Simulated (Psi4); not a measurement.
# [C3H5]+ (SMILES C=C[CH2+]): levels of theory compared

Wanted: a comparison of 3 runs (HF/STO-3G, B3PW91/6-311++G(2d,2p)) of [C3H5]+. 

The calculation is run with Psi4 1.11.

2 further runs of the same task are left out: 2 set aside as unsound or not needed.

## 1. Starting point

[C3H5]+: 8 atoms, total charge +1, spin state singlet. As SMILES, `C=C[CH2+]`. The shape is that of a GFN2-xTB optimisation. This is one conformer, not always the lowest.

Bond lengths: C1–C2 1.378 Å, C2–C3 1.378 Å, C1–H4 1.086 Å, C1–H5 1.085 Å, C2–H6 1.085 Å, C3–H7 1.085 Å, C3–H8 1.085 Å. Angles: C1–C2–C3 120.5°, C1–C2–H6 119.7°, C3–C2–H6 119.7°, C2–C1–H4 121.5°, C2–C1–H5 121.4°, C2–C3–H7 121.5°, C2–C3–H8 121.4°, H4–C1–H5 117.0°, H7–C3–H8 117.0°.

## 2. Energy and forces at HF/STO-3G (run 1)

job.inp

```
memory 1600 mb

molecule m {
  1 1
  C
  C 1 1.378084
  C 2 1.377701 1 120.54336
  H 1 1.0855 2 121.54252 3 -0.04172
  H 1 1.084929 4 117.04205 2 179.94143
  H 2 1.085398 3 119.74022 1 179.94988
  H 3 1.085317 2 121.54398 6 -179.98606
  H 3 1.084864 7 117.02719 2 -179.99195
  symmetry c1
}

set {
  basis STO-3G
  reference rhf
  puream true
  e_convergence 1e-09
  d_convergence 1e-08
  scf_type pk
}

result, w = gradient('scf', return_wfn=True)
oeprop(w, 'QUADRUPOLE', 'LOWDIN_CHARGES', 'MAYER_INDICES')
```

Started as:

```bash
$ psi4 -i job.inp -o job.out -n 1
```

job.out:

```text
[...]
  Running in c1 symmetry.
[...]
  Nuclear repulsion =   65.336714530181496
[...]
  Multiplicity = 1
[...]
  Nalpha       = 11
  Nbeta        = 11
[...]
    Number of basis functions: 20
[...]
   @RHF iter   1:  -114.76779463770366   -2.27035e+00   1.18538e-02 ADIIS/DIIS
[...]
   @RHF iter   9:  -114.80847562919695   -2.60059e-12   9.60153e-09 DIIS
[...]
    Orbital Energies [Eh]
    ---------------------
    Doubly Occupied:
       1A    -11.424252     2A    -11.424065     3A    -11.327187
       4A     -1.331619     5A     -1.168371     6A     -1.006933
       7A     -0.917895     8A     -0.867171     9A     -0.796728
      10A     -0.755103    11A     -0.642981
[...]
  @RHF Final Energy:  -114.80847562919695
   => Energetics <=
    Nuclear Repulsion Energy =             65.3367145301814958
    One-Electron Energy =                -276.9657706976560121
    Two-Electron Energy =                  96.8205805382775679
    Total Energy =                       -114.8084756291969484
[...]
  -Total Gradient:
     Atom            X                  Y                   Z
    ------   -----------------  -----------------  -----------------
       1       -0.000152591410     0.005479615407    -0.008379391044
       2        0.000107298484    -0.013708735954    -0.007496235604
       3       -0.000018116351    -0.004263242302     0.008779254280
       4        0.000025181259     0.011034104882     0.008058697184
       5        0.000053955592    -0.012262849778     0.007712143802
       6       -0.000019959022     0.000655764728     0.000358066174
       7        0.000008957622     0.012679139885     0.005488105936
       8       -0.000004726175     0.000386203133    -0.014520640730
[...]
```

It took 1.7 s on 1 thread of AMD EPYC 7B13 (Zen 3), shared host; peak memory 0.18 GiB.

## 3. A single-point energy at B3PW91/6-311++G(2d,2p) (DKH3, density fitting) (run 2)

run.py

```python
import psi4

psi4.set_memory(1600000000)
psi4.set_num_threads(1)
psi4.core.set_output_file('c3h5.out', False)

m = psi4.geometry("""
1 1
C
C 1 1.378084
C 2 1.377701 1 120.54336
H 1 1.0855 2 121.54252 3 -0.04172
H 1 1.084929 4 117.04205 2 179.94143
H 2 1.085398 3 119.74022 1 179.94988
H 3 1.085317 2 121.54398 6 -179.98606
H 3 1.084864 7 117.02719 2 -179.99195
units angstrom
""")

psi4.set_options({
    'basis': '6-311++G(2d,2p)',
    'relativistic': 'dkh',
    'dkh_order': 3,
})

e, wfn = psi4.energy("b3pw91", molecule=m, return_wfn=True)
print('E =', round(e, 9))
```

Started as:

```bash
$ python run.py
```

c3h5.out:

```text
[...]
  Running in c1 symmetry.
[...]
  Nuclear repulsion =   65.336714530181496
[...]
  Multiplicity = 1
[...]
  Nalpha       = 11
  Nbeta        = 11
[...]
    Number of basis functions: 131
[...]
   @DF-RKS iter   1:  -116.83219821677667   -2.77277e-01   4.38575e-03 ADIIS/DIIS
[...]
   @DF-RKS iter   8:  -116.99671328812695   -2.79955e-07   3.93235e-07 DIIS
[...]
  @DF-RKS Final Energy:  -116.99671328812695
   => Energetics <=
    Nuclear Repulsion Energy =             65.3367145301814958
    One-Electron Energy =                -279.2622245788527380
    Two-Electron Energy =                 111.2919111421254144
    DFT Exchange-Correlation Energy =     -14.3631143815811235
    Empirical Dispersion Energy =           0.0000000000000000
    VV10 Nonlocal Energy =                  0.0000000000000000
    Total Energy =                       -116.9967132881269549
[...]
 Multipole Moments:
 ------------------------------------------------------------------------------------
     Multipole            Electronic (a.u.)      Nuclear  (a.u.)        Total (a.u.)
 ------------------------------------------------------------------------------------
 L = 1.  Multiply by 2.5417464519 to convert [e a0] to [Debye]
 Dipole X            :         -0.0002231            0.0002449            0.0000218
 Dipole Y            :          0.1456008           -0.3518911           -0.2062902
 Dipole Z            :          0.0826163           -0.2011814           -0.1185651
 Magnitude           :                                                    0.2379356
[...]
```

Standard output:

```text
E = -116.996713288
```

Wall time 9.6 s (1 thread of AMD EPYC 7B13 (Zen 3), shared host); peak memory 0.87 GiB.

## 4. A single-point energy at B3PW91/6-311++G(2d,2p) (density fitting) (run 3)

job.py

```python
import psi4

psi4.set_memory(1600000000)
psi4.set_num_threads(1)
psi4.core.set_output_file('output.dat', False)

geom = psi4.geometry("""
1 1
C
C 1 1.378084
C 2 1.377701 1 120.54336
H 1 1.0855 2 121.54252 3 -0.04172
H 1 1.084929 4 117.04205 2 179.94143
H 2 1.085398 3 119.74022 1 179.94988
H 3 1.085317 2 121.54398 6 -179.98606
H 3 1.084864 7 117.02719 2 -179.99195
""")

psi4.set_options(dict(basis='6-311++G(2d,2p)'))

E, wfn = psi4.energy("b3pw91", return_wfn=True)
print(f'b3pw91 energy: {E:.10f} Eh')
for k, v in sorted(psi4.core.scalar_variables().items()):
    print(f'{k:45s} {v:18.10f}')
```

Started as:

```bash
$ python job.py
```

output.dat:

```text
[...]
  Running in c1 symmetry.
[...]
  Nuclear repulsion =   65.336714530181496
[...]
  Multiplicity = 1
[...]
  Nalpha       = 11
  Nbeta        = 11
[...]
    Number of basis functions: 131
[...]
   @DF-RKS iter   1:  -116.79048542941564   -2.76622e-01   4.36587e-03 ADIIS/DIIS
[...]
   @DF-RKS iter   8:  -116.95404347851746   -2.73816e-07   3.91945e-07 DIIS
[...]
  @DF-RKS Final Energy:  -116.95404347851746
   => Energetics <=
    Nuclear Repulsion Energy =             65.3367145301814958
    One-Electron Energy =                -279.1978665068852479
    Two-Electron Energy =                 111.2574534986074752
    DFT Exchange-Correlation Energy =     -14.3503450004211786
    Empirical Dispersion Energy =           0.0000000000000000
    VV10 Nonlocal Energy =                  0.0000000000000000
    Total Energy =                       -116.9540434785174625
[...]
 Multipole Moments:
 ------------------------------------------------------------------------------------
     Multipole            Electronic (a.u.)      Nuclear  (a.u.)        Total (a.u.)
 ------------------------------------------------------------------------------------
 L = 1.  Multiply by 2.5417464519 to convert [e a0] to [Debye]
 Dipole X            :         -0.0002233            0.0002449            0.0000216
 Dipole Y            :          0.1455506           -0.3518911           -0.2063404
 Dipole Z            :          0.0825876           -0.2011814           -0.1185939
 Magnitude           :                                                    0.2379934
[...]
```

Standard output:

```text
b3pw91 energy: -116.9540434785 Eh
CURRENT ENERGY                                   -116.9540434785
CURRENT REFERENCE ENERGY                         -116.9540434785
DD SOLVATION ENERGY                                 0.0000000000
DFT FUNCTIONAL TOTAL ENERGY                      -116.9540434785
DFT TOTAL ENERGY                                 -116.9540434785
DFT VV10 ENERGY                                     0.0000000000
DFT XC ENERGY                                     -14.3503450004
GRID ELECTRONS ALPHA                               10.9999912217
GRID ELECTRONS BETA                                10.9999912217
GRID ELECTRONS TOTAL                               21.9999824435
NUCLEAR REPULSION ENERGY                           65.3367145302
ONE-ELECTRON ENERGY                              -279.1978665069
PCM POLARIZATION ENERGY                             0.0000000000
PE ENERGY                                           0.0000000000
SCF ITERATION ENERGY                             -116.9540434785
SCF ITERATIONS                                      8.0000000000
SCF TOTAL ENERGY                                 -116.9540434785
TWO-ELECTRON ENERGY                               111.2574534986
XC GRID RADIAL POINTS                              75.0000000000
XC GRID SPHERICAL POINTS                          302.0000000000
XC GRID TOTAL POINTS                           174578.0000000000
```

Wall time 9.3 s (1 thread of AMD EPYC 7B13 (Zen 3), shared host); peak memory 0.87 GiB.

## 5. All runs side by side

```csv
run,level,task,integrals,energy (Eh),HOMO energy (eV),LUMO energy (eV),HOMO–LUMO gap (eV),wall time
1,HF/STO-3G,gradient,pk,-114.808476,-17.50,-4.65,12.85,1.7 s
2,"B3PW91/6-311++G(2d,2p) (DKH3, density fitting)",energy,df,-116.996713,-15.80,-10.58,5.22,9.6 s
3,"B3PW91/6-311++G(2d,2p) (density fitting)",energy,df,-116.954043,-15.80,-10.58,5.22,9.3 s
```

## 6. Summary of results

| quantity | value |
| --- | --- |
| run 3: total energy | -116.95404 Eh |
| run 3: HOMO energy | -15.80 eV |
| run 3: LUMO energy | -10.58 eV |
| run 3: HOMO–LUMO gap | 5.22 eV |

The HOMO–LUMO gap runs from 5.22 eV (B3PW91/6-311++G(2d,2p)) to 12.85 eV (HF/STO-3G). In run 1 the basis is minimal, so the values are rough. All runs together took 21 s, the longest 9.6 s.
